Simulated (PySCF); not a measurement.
Isomers of C10H8, one GFN2-xTB conformer each. Single-point energies are computed at PBE0/pcSseg-1 (PySCF, gas phase, no added dispersion term), electronic only.

Question: Rank them by PBE0/pcSseg-1 energy, lowest first (kcal/mol).
A. `C#CC#CC1=CCC=CC1`
B. `[CH:1]#[C:2][C@@:3]12[CH:4]=[CH:5][C@H:6]3[CH:7]=[CH:8][C@@H:9]1[C@@H:10]23` with C2–C3–C4–C5 -153°, C4–C5–C6–C7 -91°, C5–C6–C7–C8 92°, C7–C8–C9–C10 6°
C. `C#Cc1ccc2c(c1C)C2`
D. `[CH:1]#[C:2][c:3]1[cH:4][cH:5][cH:6][cH:7][c:8]1[CH:9]=[CH2:10]` with C7–C8–C9–C10 15°
E. `[CH:1]#[C:2][c:3]1[cH:4][cH:5][cH:6][c:7]([CH:8]=[CH2:9])[cH:10]1` with C6–C7–C8–C9 -169°
F. `C=C1C=Cc2ccccc21`
G. naphthalene (`c1ccc2ccccc2c1`)
H. `[CH:1]#[C:2][C:3]1=[CH:4][C@@H:5]2[CH:6]=[CH:7][C@@H:8]3[C@H:9]1[C@H:10]23` with C3–C4–C5–C6 91°, C4–C5–C6–C7 -92°, C6–C7–C8–C9 57°, C7–C8–C9–C10 -93°
I. azulene, `C1=CC=C2C=CC=C2C=C1`

Answer: G (0.0), F (24.8), I (34.7), E (66.1), D (66.4), H (99.9), B (102.9), C (108.8), A (109.8).

As drawn, the lowest has an aromatic ring, which the highest lacks; the highest has a C≡C bond and a C=C bond outside aromatic rings, which the lowest lacks. Neighbours under 2.5 kcal/mol apart (C#Cc1cccc(C=C)c1 and C#Cc1ccccc1C=C; C#Cc1ccc2c(c1C)C2 and C#CC#CC1=CCC=CC1) can change places with a better method, another conformer or zero-point energy. GFN2-xTB itself gives, in the same order: 0.0, 21.8, 32.7, 61.2, 61.2, 71.2, 73.6, 91.9, 95.8. Both levels put the same isomer lowest; measured from each level's own lowest isomer, the values differ by up to 29.3 kcal/mol (C#C[C@@]12C=C[C@H]3C=C[C@@H]1[C@H]32: 73.6 against 102.9).

Which frontier levels, dipoles and rotational constants go with these structures?

```tsv
SMILES	HOMO (eV, PBE0/pcSseg-1)	LUMO (eV)	dipole (D)	A, B, C (MHz)
c1ccc2ccccc2c1	-6.38	-1.19	0.00	3168, 1250, 896.1
C=C1C=Cc2ccccc21	-6.37	-1.84	0.52	2776, 1316, 892.7
c1ccc2cccc-2cc1	-5.75	-2.11	1.11	2887, 1271, 882.7
C#Cc1cccc(C=C)c1	-6.74	-1.26	0.63	2283, 1001, 696.5
C#Cc1ccccc1C=C	-6.64	-1.36	0.56	1665, 1478, 784.7
C#CC1=C[C@@H]2C=C[C@@H]3[C@H]1[C@H]23	-6.31	-0.75	0.94	3002, 1154, 1082
C#C[C@@]12C=C[C@H]3C=C[C@@H]1[C@H]32	-6.64	-0.18	0.91	3184, 1251, 1078
C#Cc1ccc2c(c1C)C2	-6.57	-0.94	0.67	2644, 1156, 812.9
C#CC#CC1=CCC=CC1	-6.56	-1.33	1.42	4999, 564.8, 510.6
```

Run times: 8 timed runs behind this (PBE0/pcSseg-1 NMR shielding; inputs of 18 atoms) took 18 s to 2.1 min of wall time each (median 50 s), on one thread of various AMD EPYC, Arm Neoverse and Intel Xeon processors (where recorded). Some hosts were shared with other jobs.
